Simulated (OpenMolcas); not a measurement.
# triplet HF at 4 levels

Aim: a comparison of 4 runs (UB3LYP/pcseg-0, UPBE/pcseg-0, USVWN5/pcseg-0, ROCCSD(T)/pcseg-0) of triplet HF. 

The results are computed with OpenMolcas 26.06.

## 1. Starting point

HF: 2 atoms, total charge 0, spin state triplet. SMILES of the parent species: `F`. Geometry: relaxed at PBE0-D4/def2-TZVP. That shape belongs to the parent species and isn't relaxed for this state.

Bond lengths: F1–H2 0.920 Å.

## 2. A single-point energy at UB3LYP/pcseg-0 (run 1)

Input file struct.xyz:

```xyz
2

F     -0.390000     0.144600    -0.196400
H      0.390000    -0.144600     0.196400
```

Input file mol.inp:

```
>>> EXPORT MOLCAS_PRINT=2
&GATEWAY
BASLIB
$CurrDir
COORD
struct.xyz
BASIS
pcseg-0
GROUP
NoSym
&SEWARD
GRIDINPUT
Grid=UltraFine
End of Grid
&SCF
UHF
SPIN
3
KSDFT
B3LYP
THRESHOLDS
1e-10 1e-07 1e-07 1e-05
PRORBITALS
1 1
```

The basis set pcseg-0 is read from a file made from the Basis Set Exchange's data (not shown).

On the command line:

```
$ export MOLCAS_MEM=1860
$ pymolcas mol.inp > mol.log
```

Standard output:

```text
--- Start Module: gateway ---
[...]
--- Stop Module: gateway /rc=_RC_ALL_IS_WELL_ ---
--- Start Module: seward ---
[...]
      Basis functions           11
--- Stop Module: seward /rc=_RC_ALL_IS_WELL_ ---
--- Start Module: scf ---
[...]
       Convergence after  20 Iterations
[...]
::    Total KS-DFT energy                             -99.7577188202
[...]
      Total spin, S                                     1.0001794267
[...]
      Total electronic charge=   10.000000
      Total            charge=   -0.000000
[...]
      Dipole Moment (debye):
      Origin of the operator (angstrom)=   -0.3507    0.1300   -0.1766
                   X= -1.8165E+00               Y=  6.7349E-01               Z= -9.1475E-01           Total=  2.1424E+00
      Quadrupole Moment (debye*angstrom):
[...]
--- Stop Module: scf /rc=_RC_ALL_IS_WELL_ ---
[...]
```

Run time: 5.1 s. Hardware: 1 thread of Arm Neoverse V1, shared host; peak memory 0.37 GiB.

## 3. The energy at UPBE/pcseg-0 (run 2)

struct.xyz is that of step 2.

Input file mol.inp:

```
* FH Kohn-Sham DFT

&GATEWAY
 BASLIB = $CurrDir
 COORD = struct.xyz
 BASIS = pcseg-0
 GROUP = NoSym

&SEWARD
 GRIDINPUT
 Grid=UltraFine
 End of Grid

&SCF
 UHF
 SPIN = 3
 KSDFT = PBE
 THRESHOLDS = 1e-10 1e-07 1e-07 1e-05
 PRORBITALS = 1 1
```

The basis set pcseg-0 is read from a file made from the Basis Set Exchange's data (not shown).

On the command line:

```
$ export MOLCAS_MEM=1860
$ pymolcas mol.inp > mol.log
```

Standard output:

```text
--- Start Module: gateway ---
[...]
--- Stop Module: gateway /rc=_RC_ALL_IS_WELL_ ---
--- Start Module: seward ---
[...]
      Basis functions           11
--- Stop Module: seward /rc=_RC_ALL_IS_WELL_ ---
--- Start Module: scf ---
[...]
       Convergence after  24 Iterations
[...]
::    Total KS-DFT energy                             -99.6563359478
[...]
      Total spin, S                                     1.0001064184
[...]
      Total electronic charge=   10.000000
      Total            charge=   -0.000000
[...]
      Dipole Moment (debye):
      Origin of the operator (angstrom)=   -0.3507    0.1300   -0.1766
                   X= -1.8380E+00               Y=  6.8147E-01               Z= -9.2559E-01           Total=  2.1678E+00
      Quadrupole Moment (debye*angstrom):
[...]
--- Stop Module: scf /rc=_RC_ALL_IS_WELL_ ---
[...]
```

Wall time 5.1 s (1 thread of Arm Neoverse V1, shared host); peak memory 0.37 GiB.

Run 3 isn't shown in full; the table further down has it.

## 4. The energy at ROCCSD(T)/pcseg-0 (run 4)

struct.xyz is that of step 3.

Input file mol.input:

```
&GATEWAY
BasLib=$CurrDir
Coord=struct.xyz
Basis=pcseg-0
Group=NoSym
&SEWARD
&SCF
UHF
Spin=3
Thresholds=1e-10 1e-07 1e-07 1e-05
PrOrbitals=1 1
&RASSCF
FileOrb=$Project.UnaOrb
Spin=3
Nactel=2 0 0
Inactive=4
Ras2=2
OutOrbitals=Canonical
OrbListing=Nothing
&MOTRA
JobIph
Frozen=1
&CCSDT
CCT
Triples=3
Iterations=80
Accuracy=1e-08
Extrapolation=5 4
```

The basis set pcseg-0 is read from a file made from the Basis Set Exchange's data (not shown).

On the command line:

```
$ export MOLCAS_MEM=1860
$ pymolcas mol.input > mol.log
```

Standard output:

```text
--- Start Module: gateway ---
[...]
--- Stop Module: gateway /rc=_RC_ALL_IS_WELL_ ---
[...]
      Basis functions           11
[...]
       Convergence after  20 Iterations
[...]
::    Total SCF energy                                -99.3700570663
[...]
      Total spin, S                                     1.0006171383
[...]
      Number of active orbitals                  2
[...]
      Spin quantum number                      1.0
[...]
      Active orbitals                            2
[...]
      Number of CSFs                             1
[...]
      Number of root(s) required                 1
[...]
      Convergence after  7 iterations
[...]
      printout of CI-coefficients larger than  0.05 for root  1
      energy=     -99.368250
      conf/sym  11     Coeff  Weight
             1  uu   1.00000 1.00000
      Natural orbitals and occupation numbers for root  1
      sym 1:   1.000000   1.000000
      ************************************************************************************************************************
      *                                                    Final results                                                     *
[...]
::    RASSCF root number  1 Total energy:    -99.36825016
[...]
      Total electronic charge=   10.000000
      Total            charge=   -0.000000
[...]
      Dipole Moment (debye):
      Origin of the operator (angstrom)=   -0.3507    0.1300   -0.1766
                   X= -1.7560E+00               Y=  6.5108E-01               Z= -8.8431E-01           Total=  2.0711E+00
      Quadrupole Moment (debye*angstrom):
[...]
--- Start Module: motra ---
[...]
      Convergence after                    12  Iterations
      Total energy (diff) :     -99.46513930       0.00000001
[...]
 METHOD                       : CCSD+T(CCSD)+<T3(1)WT1>+<T3(1)UT2> = CCSD(T)
[...]
       CCSD     =       -99.4651392998270
[...]
```

Wall time 2.6 s (1 thread of Arm Neoverse V1, shared host); peak memory 0.37 GiB.

## 5. The series

| run | level | integration grid | frozen core orbitals | energy (Eh) | dipole moment (D) | HOMO energy (eV) | ⟨S²⟩ | wall time |
| --- | --- | --- | --- | --- | --- | --- | --- | --- |
| 1 | UB3LYP/pcseg-0 | UltraFine | – | -99.757719 | 2.14 | -2.10 | 2.001 | 5.1 s |
| 2 | UPBE/pcseg-0 | UltraFine | – | -99.656336 | 2.17 | -1.17 | 2.000 | 5.1 s |
| 3 | USVWN5/pcseg-0 | UltraFine | – | -99.093180 | 2.16 | -1.10 | 2.000 | 5.1 s |
| 4 | ROCCSD(T)/pcseg-0 | – | 1 | -99.465408 | – | – | – | 2.6 s |

## 6. Results

| quantity | value |
| --- | --- |
| run 4: total energy | -99.46541 Eh |
| run 4: (T) correction | -0.27 mEh |

In words: Over runs 1, 2, 3 the dipole moment (its size) runs from 2.14 D (UB3LYP/pcseg-0) to 2.17 D (UPBE/pcseg-0). Totals of different functionals can't be ranked against each other. All runs together took 18 s, the longest 5.1 s.
